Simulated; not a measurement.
# Energy profile

The step: C₂H₅NO (CC(N)=O) + HF → C₂H₅NO (C=C(N)O) + HF; bonds formed: H1–F7, O5–H6; bonds broken: H1–C2, H6–F7 (atoms numbered as in the saddle structure below).

H1  (0.284, 0.160, 1.570)
C2  (0.570, -0.706, 0.518)
C3  (-0.072, 0.088, -0.457)
N4  (-0.855, -0.384, -1.421)
O5  (-0.004, 1.390, -0.397)
H6  (0.200, 1.598, 0.583)
F7  (0.239, 1.230, 2.039)
H8  (1.634, -0.492, 0.611)
H9  (0.337, -1.765, 0.506)
H10  (-1.434, 0.249, -1.947)
H11  (-0.898, -1.368, -1.606)
(Å)

Electronic energies by CCSD(T) at an estimated basis limit (MP2 extrapolated from triple and quadruple zeta, plus CCSD(T) − MP2 in triple zeta), on PBE0-D4/def2-TZVP structures; C2H6FNO, singlet; no counterpoise correction. Computed with an electronic-structure code (basis: def2-TZVPP and def2-QZVPP); correlated methods freeze the cores. Extrapolation: Hartree–Fock as exp(−7.88 √X), correlation as X^−2.97.

Q: Give the profile in kcal/mol, counted from the separated reactants. (To be estimated.)

A: The calculation gives:
| point | kcal/mol |
| --- | --- |
| separated: C2H5NO (linked as [CH3][C]([NH2])[O]; H1, C2, C3, N4, O5, H8, H9, H10, H11; singlet) + HF (H6, F7; singlet) | 0.00 |
| start structure | -12.48 |
| saddle | 26.42 |
| end structure | 16.69 |
| separated: HF (H1, F7; singlet) + C2H5NO (linked as [CH2][C]([NH2])[OH]; C2, C3, N4, O5, H6, H8, H9, H10, H11; singlet) | 23.22 |

No T1 diagnostic of these runs exceeds 0.015.

For scale, one of the runs: CCSD(T)/def2-TZVPP, 239 basis functions (an equivalent command: `dft run in.yaml --threads 4`). Time: 2.5 min of wall clock on 4 CPU threads; the host was shared. Peak host memory: 5 GiB.
